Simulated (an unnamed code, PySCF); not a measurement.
This PySCF input computes a CCSD(T)/cc-pVDZ energy:

```python
from pyscf import gto, scf, mp, cc as ccmod

mol = gto.M(
    atom='''
    O     0.00640950    0.00082813    1.39432741
    C     0.00085310    0.00011022    0.18558322
    C    -0.00523531    1.28535289   -0.61238490
    C    -0.00038784   -1.28607943   -0.61087992
    H     0.00270891    2.14131370    0.05812234
    H    -0.00216275   -2.14124313    0.06068828
    H    -0.88988472    1.32626971   -1.25304413
    H     0.86529604    1.32407970   -1.27214134
    H     0.87833452   -1.32776204   -1.25959603
    H    -0.87694764   -1.32558514   -1.26255881
    ''',
    basis='cc-pvdz',
    charge=0,
    spin=0,
    verbose=4,
)

mf = scf.RHF(mol)
mf.conv_tol = 1e-10
mf.max_cycle = 100
mf.kernel()
mp2 = mp.MP2(mf, frozen=4).run()
cc = ccmod.CCSD(mf, frozen=4)
cc.max_cycle = 100
cc.kernel()
et = cc.ccsd_t()
print(f'E(CCSD(T)) = {cc.e_tot + et:.9f}')
```

### Question
Write an input for the same energy in the unnamed code and say what it gives.

### Answer

Unnamed-code input:
```yaml
crystal:
  periodic: [false, false, false]
  atoms:
    - {symbol: O, position_ang: [0.00640950, 0.00082813, 1.39432741]}
    - {symbol: C, position_ang: [0.00085310, 0.00011022, 0.18558322]}
    - {symbol: C, position_ang: [-0.00523531, 1.28535289, -0.61238490]}
    - {symbol: C, position_ang: [-0.00038784, -1.28607943, -0.61087992]}
    - {symbol: H, position_ang: [0.00270891, 2.14131370, 0.05812234]}
    - {symbol: H, position_ang: [-0.00216275, -2.14124313, 0.06068828]}
    - {symbol: H, position_ang: [-0.88988472, 1.32626971, -1.25304413]}
    - {symbol: H, position_ang: [0.86529604, 1.32407970, -1.27214134]}
    - {symbol: H, position_ang: [0.87833452, -1.32776204, -1.25959603]}
    - {symbol: H, position_ang: [-0.87694764, -1.32558514, -1.26255881]}
basis:
  gaussian:
    orbitals: cc-pVDZ
magnetization: {spin_polarized: false}
correlation: {method: ccsd_t, electrons: outside_noble_gas}
```
It gives -192.63669 Eh, and PySCF -192.63670 Eh, a difference of 0.01 mEh.
